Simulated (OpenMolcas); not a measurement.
# HNC (hydrogen isocyanide), step by step

We compute the energy (UHF/STO-3G), then the energy (CASSCF(4,4)/STO-3G), then the energy (CASPT2(4,4)/STO-3G), then the energy (SC-NEVPT2(4,4)/STO-3G), then a single-point energy (MRCI(4,4)/STO-3G) of HNC (hydrogen isocyanide). 

The calculation is run with OpenMolcas 26.06.

5 further runs of the same task are left out: 4 that didn't finish, 1 set aside as unsound or not needed.

## (1) The structure to begin with

HNC: 3 atoms, total charge 0, spin state singlet. As SMILES, `[C-]#[NH+]`. The C1–N2 distance was set to 2.909 Å, away from the relaxed value. At this shape a bond of the SMILES string is far longer than usual.

Bond lengths: N2–H3 0.997 Å.

## (2) A single-point energy at UHF/STO-3G (run 1)

geom.xyz reads:

```xyz
3

C     -1.605796     2.274914    -0.622153
N      0.031410    -0.044070     0.012200
H      0.592060    -0.839450     0.229340
```

step1.input reads:

```
&GATEWAY
 BasLib
 $CurrDir
 Coord
 geom.xyz
 Basis
 STO-3G
 Group
 NoSym

&SEWARD

&SCF
 UHF
 Scramble
 0.25
 PrOrbitals
 1 1
```

The basis set STO-3G is read from a file made from the Basis Set Exchange's data (not shown).

On the command line:

```
$ export MOLCAS_MEM=1860
$ pymolcas step1.input > step1.log
```

Standard output, shortened:

```text
--- Start Module: gateway ---
[...]
--- Stop Module: gateway /rc=_RC_ALL_IS_WELL_ ---
--- Start Module: seward ---
[...]
      Basis functions           11
--- Stop Module: seward /rc=_RC_ALL_IS_WELL_ ---
--- Start Module: scf ---
[...]
       Convergence after  43 Iterations
[...]
::    Total SCF energy                                -91.3758226781
[...]
      Total spin, S                                     0.9997766728
[...]
      Total electronic charge=   14.000000
      Total            charge=   -0.000000
[...]
      Dipole Moment (debye):
      Origin of the operator (angstrom)=   -0.6750    0.9565   -0.2615
                   X=  8.5131E-01               Y= -1.2075E+00               Z=  3.2977E-01           Total=  1.5138E+00
      Quadrupole Moment (debye*angstrom):
[...]
--- Stop Module: scf /rc=_RC_ALL_IS_WELL_ ---
[...]
```

Wall time 2.4 s (1 thread of Arm Neoverse V1, shared host); peak memory 0.37 GiB.

## (3) The energy at CASSCF(4,4)/STO-3G (run 2)

geom.xyz is that of step 2.

step2.inp reads:

```
&GATEWAY
  BasLib
  $CurrDir
  Coord
  geom.xyz
  Basis
  STO-3G
  Group
  NoSym

&SEWARD

&RASSCF
  FileOrb
  $CurrDir/step1.UnaOrb
  Spin
  1
  Nactel
  4 0 0
  Inactive
  5
  Ras2
  4
  OrbListing
  Nothing
```

The basis set STO-3G is read from a file made from the Basis Set Exchange's data (not shown).

On the command line:

```
$ export MOLCAS_MEM=1860
$ pymolcas step2.inp > step2.log
```

Standard output, shortened:

```text
--- Start Module: gateway ---
[...]
--- Stop Module: gateway /rc=_RC_ALL_IS_WELL_ ---
--- Start Module: seward ---
[...]
      Basis functions           11
--- Stop Module: seward /rc=_RC_ALL_IS_WELL_ ---
--- Start Module: rasscf ---
[...]
      Number of active orbitals                  4
[...]
      Spin quantum number                      0.0
[...]
      Active orbitals                            4
[...]
      Number of CSFs                            20
[...]
      Number of root(s) required                 1
[...]
      Convergence after  4 iterations
[...]
      printout of CI-coefficients larger than  0.05 for root  1
      energy=     -91.453250
      conf/sym  1111     Coeff  Weight
             1  2200  -0.44695 0.19976
             8  2002   0.43281 0.18733
            10  udud   0.43264 0.18718
            12  0220   0.43281 0.18733
            15  uudd   0.24922 0.06211
            20  0022  -0.41987 0.17629
      Natural orbitals and occupation numbers for root  1
      sym 1:   1.023472   1.023473   0.976528   0.976527
      ************************************************************************************************************************
      *                                                    Final results                                                     *
[...]
::    RASSCF root number  1 Total energy:    -91.45324961
[...]
      Total electronic charge=   14.000000
      Total            charge=   -0.000000
[...]
      Dipole Moment (debye):
      Origin of the operator (angstrom)=   -0.6750    0.9565   -0.2615
                   X=  8.5129E-01               Y= -1.2077E+00               Z=  3.2986E-01           Total=  1.5139E+00
      Quadrupole Moment (debye*angstrom):
[...]
--- Stop Module: rasscf /rc=_RC_ALL_IS_WELL_ ---
[...]
```

Wall time 1.6 s (1 thread of Arm Neoverse V1, shared host); peak memory 0.37 GiB.

## (4) The energy at CASPT2(4,4)/STO-3G (run 3)

geom.xyz is that of step 3.

step3.input reads:

```
&GATEWAY
BasLib=$CurrDir
Coord=geom.xyz
Basis=STO-3G
Group=NoSym
&SEWARD
&RASSCF
FileOrb=$CurrDir/step2.RasOrb
Spin=1
Nactel=4 0 0
Inactive=5
Ras2=4
OrbListing=Nothing
&CASPT2
Imaginary=0.1
Frozen=2
```

The basis set STO-3G is read from a file made from the Basis Set Exchange's data (not shown).

On the command line:

```
$ export MOLCAS_MEM=1860
$ pymolcas step3.input > step3.log
```

Standard output, shortened:

```text
--- Start Module: gateway ---
[...]
--- Stop Module: gateway /rc=_RC_ALL_IS_WELL_ ---
[...]
      Basis functions           11
[...]
--- Start Module: rasscf ---
[...]
      Number of active orbitals                  4
[...]
      Spin quantum number                      0.0
[...]
      Active orbitals                            4
[...]
      Number of CSFs                            20
[...]
      Number of root(s) required                 1
[...]
      Convergence after  4 iterations
[...]
      printout of CI-coefficients larger than  0.05 for root  1
      energy=     -91.453250
      conf/sym  1111     Coeff  Weight
             1  2200  -0.44695 0.19976
             8  2002   0.43281 0.18733
            10  udud   0.43264 0.18718
            12  0220   0.43281 0.18733
            15  uudd   0.24922 0.06211
            20  0022  -0.41987 0.17629
      Natural orbitals and occupation numbers for root  1
      sym 1:   1.023472   1.023473   0.976528   0.976527
      ************************************************************************************************************************
      *                                                    Final results                                                     *
[...]
::    RASSCF root number  1 Total energy:    -91.45324962
[...]
      Total electronic charge=   14.000000
      Total            charge=   -0.000000
[...]
      Dipole Moment (debye):
      Origin of the operator (angstrom)=   -0.6750    0.9565   -0.2615
                   X=  8.5129E-01               Y= -1.2077E+00               Z=  3.2986E-01           Total=  1.5139E+00
      Quadrupole Moment (debye*angstrom):
[...]
--- Stop Module: rasscf /rc=_RC_ALL_IS_WELL_ ---
--- Start Module: caspt2 ---
[...]
 ###    WARNING: User changed nr of frozen orbitals.                         ###
 ###############################################################################
[...]
      E2 (Variational):          -0.0265390390
      Total energy:             -91.4797886616
[...]
      Reference weight:           0.98734
[...]
::    CASPT2 Root  1     Total energy:    -91.47978866
[...]
--- Stop Module: caspt2 /rc=_RC_ALL_IS_WELL_ ---
[...]
```

It took 1.7 s on 1 thread of Arm Neoverse V1, shared host; peak memory 0.37 GiB.

## (5) A single-point energy at SC-NEVPT2(4,4)/STO-3G (run 4)

geom.xyz is that of step 4.

step4.input reads:

```
&GATEWAY
BasLib = $CurrDir
Coord = geom.xyz
Basis = STO-3G
Group = NoSym
&SEWARD
&RASSCF
FileOrb = $CurrDir/step2.RasOrb
Spin = 1
Nactel = 4 0 0
Inactive = 5
Ras2 = 4
OrbListing = Nothing
&CASPT2
SC-NEVPT2
Frozen = 2
```

The basis set STO-3G is read from a file made from the Basis Set Exchange's data (not shown).

On the command line:

```
$ export MOLCAS_MEM=1860
$ pymolcas step4.input > step4.log
```

Standard output, shortened:

```text
--- Start Module: gateway ---
[...]
--- Stop Module: gateway /rc=_RC_ALL_IS_WELL_ ---
[...]
      Basis functions           11
[...]
--- Start Module: rasscf ---
[...]
      Number of active orbitals                  4
[...]
      Spin quantum number                      0.0
[...]
      Active orbitals                            4
[...]
      Number of CSFs                            20
[...]
      Number of root(s) required                 1
[...]
      Convergence after  4 iterations
[...]
      printout of CI-coefficients larger than  0.05 for root  1
      energy=     -91.453250
      conf/sym  1111     Coeff  Weight
             1  2200  -0.44695 0.19976
             8  2002   0.43281 0.18733
            10  udud   0.43264 0.18718
            12  0220   0.43281 0.18733
            15  uudd   0.24922 0.06211
            20  0022  -0.41987 0.17629
      Natural orbitals and occupation numbers for root  1
      sym 1:   1.023472   1.023473   0.976528   0.976527
      ************************************************************************************************************************
      *                                                    Final results                                                     *
[...]
::    RASSCF root number  1 Total energy:    -91.45324962
[...]
      Total electronic charge=   14.000000
      Total            charge=   -0.000000
[...]
      Dipole Moment (debye):
      Origin of the operator (angstrom)=   -0.6750    0.9565   -0.2615
                   X=  8.5129E-01               Y= -1.2077E+00               Z=  3.2986E-01           Total=  1.5139E+00
      Quadrupole Moment (debye*angstrom):
[...]
--- Stop Module: rasscf /rc=_RC_ALL_IS_WELL_ ---
--- Start Module: caspt2 ---
[...]
 ###    WARNING: User changed nr of frozen orbitals.                         ###
 ###############################################################################
[...]
      E2 (Variational):          -0.0268665388
[...]
      E2 (Variational):          -0.0268645225
      Total energy:             -91.4801141451
[...]
      Reference weight:           0.98689
[...]
::    SC-NEVPT2 Root  1     Total energy:    -91.48011415
[...]
--- Stop Module: caspt2 /rc=_RC_ALL_IS_WELL_ ---
[...]
```

It took 1.7 s on 1 thread of Arm Neoverse V1, shared host; peak memory 0.37 GiB.

## (6) The energy at MRCI(4,4)/STO-3G (run 5)

geom.xyz is that of step 5.

step5.inp reads:

```
* CHN MRCI
&gateway
baslib=$CurrDir
coord=geom.xyz
basis=STO-3G
group=NoSym
&seward
&rasscf
fileorb=$CurrDir/step2.RasOrb
spin=1
nactel=4 0 0
inactive=5
ras2=4
orblisting=Nothing
&motra
lumorb
frozen=2
&guga
electrons=10
spin=1
inactive=3
active=4
ciall=1
&mrci
sdci
```

The basis set STO-3G is read from a file made from the Basis Set Exchange's data (not shown).

On the command line:

```
$ export MOLCAS_MEM=1860
$ pymolcas step5.inp > step5.log
```

Standard output, shortened:

```text
--- Start Module: gateway ---
[...]
--- Stop Module: gateway /rc=_RC_ALL_IS_WELL_ ---
[...]
      Basis functions           11
[...]
      Number of active orbitals                  4
[...]
      Spin quantum number                      0.0
[...]
      Active orbitals                            4
[...]
      Number of CSFs                            20
[...]
      Number of root(s) required                 1
[...]
      Convergence after  4 iterations
[...]
      printout of CI-coefficients larger than  0.05 for root  1
      energy=     -91.453250
      conf/sym  1111     Coeff  Weight
             1  2200  -0.44695 0.19976
             8  2002   0.43281 0.18733
            10  udud   0.43264 0.18718
            12  0220   0.43281 0.18733
            15  uudd   0.24922 0.06211
            20  0022  -0.41987 0.17629
      Natural orbitals and occupation numbers for root  1
      sym 1:   1.023472   1.023473   0.976528   0.976527
      ************************************************************************************************************************
      *                                                    Final results                                                     *
[...]
::    RASSCF root number  1 Total energy:    -91.45324962
[...]
      Dipole Moment (debye):
      Origin of the operator (angstrom)=   -0.6750    0.9565   -0.2615
                   X=  8.5129E-01               Y= -1.2077E+00               Z=  3.2986E-01           Total=  1.5139E+00
      Quadrupole Moment (debye*angstrom):
[...]
      *** WARNING: Default frozen orbitals is overwritten by user input.
      *** Default values:   2
[...]
--- Start Module: guga ---
[...]
--- Stop Module: guga /rc=_RC_ALL_IS_WELL_ ---
--- Start Module: mrci ---
[...]
       (But an ACPF correction will be computed)
       USE THE DEFAULT ACPF G-VALUE GFAC=  0.20000000000000001
[...]
                      CI ENERGY:   -91.49787215
[...]
                ACPF CORRECTION:    -0.00138442
[...]
      Total electronic charge=   14.000000
      Total            charge=   -0.000000
[...]
     ACPF CORRECTION:     -0.00138442
[...]
  CI State   1     Total energy:    -91.49787215     QDav:     -0.00174405     QACPF:     -0.00138442
[...]
--- Stop Module: mrci /rc=_RC_ALL_IS_WELL_ ---
[...]
```

It took 2 s on 1 thread of Arm Neoverse V1, shared host; peak memory 0.37 GiB.

## (7) Outcome

| quantity | value |
| --- | --- |
| run 1, UHF/STO-3G: total energy | -91.37582 Eh |
| run 1, UHF/STO-3G: dipole moment | 1.51 D |
| run 1, UHF/STO-3G: HOMO energy | -7.46 eV |
| run 1, UHF/STO-3G: LUMO energy | 7.83 eV |
| run 1, UHF/STO-3G: HOMO–LUMO gap | 15.28 eV |
| run 1, UHF/STO-3G: ⟨S²⟩ | 1.999 |
| run 2, CASSCF(4,4)/STO-3G: total energy | -91.45325 Eh |
| run 2, CASSCF(4,4)/STO-3G: dipole moment (CASSCF density) | 1.51 D |
| run 3, CASPT2(4,4)/STO-3G: total energy | -91.47979 Eh |
| run 3, CASPT2(4,4)/STO-3G: dipole moment (CASSCF density) | 1.51 D |
| run 4, SC-NEVPT2(4,4)/STO-3G: total energy | -91.48011 Eh |
| run 4, SC-NEVPT2(4,4)/STO-3G: dipole moment (CASSCF density) | 1.51 D |
| run 5, MRCI(4,4)/STO-3G: total energy | -91.49787 Eh |
| run 5, MRCI(4,4)/STO-3G: dipole moment (CASSCF density) | 1.51 D |

⟨S²⟩ (run 1, UHF/STO-3G) is 2.00 where a pure singlet has 0.00: the reference is spin-contaminated. The run (run 1, UHF/STO-3G) may have ended on a state above the lowest. Mulliken charges (run 3, CASPT2(4,4)/STO-3G) of the CASSCF density run from -0.13 on N2 to +0.13 on H3; they depend strongly on the basis. Mulliken charges (run 4, SC-NEVPT2(4,4)/STO-3G) of the CASSCF density run from -0.13 on N2 to +0.13 on H3; they depend strongly on the basis. Mulliken charges (run 5, MRCI(4,4)/STO-3G) of the CASSCF density run from -0.13 on N2 to +0.13 on H3; they depend strongly on the basis.
